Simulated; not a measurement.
Pulling on the O1–O2 bond in O2 (multiplicity 3 held). Energies count from the point at 1.204 Å.


R- and RO- levels are restricted; in cc, def2 and unpolarised 6-31G sets they are followed outwards from rest. U- levels take the lowest unrestricted solution at each point, which mixes spins at long bonds. Curves can end on different states.

The values were computed with an electronic-structure code (Gaussian basis) for Hartree–Fock, density functionals and correlated methods.

**Question.** One of these levels gives 254.39 kcal/mol for the energy at R = 4.817 Å. Which?
A) RO-PBE/cc-pVTZ
B) U-PBE/cc-pVTZ
C) RO-B3LYP/cc-pVTZ
D) RO-r2SCAN/cc-pVTZ

**Answer.** C, RO-B3LYP/cc-pVTZ. The others give 211.99 (RO-PBE/cc-pVTZ), 160.35 (U-PBE/cc-pVTZ), 232.09 (RO-r2SCAN/cc-pVTZ)

Doubts at one or more of the structures used: a restricted determinant that unrestricted orbitals would lower (RO-PBE/cc-pVTZ, RO-r2SCAN/cc-pVTZ, RO-B3LYP/cc-pVTZ); a spin-contaminated determinant (U-PBE/cc-pVTZ).

The program is a quantum-chemistry and plane-wave code.
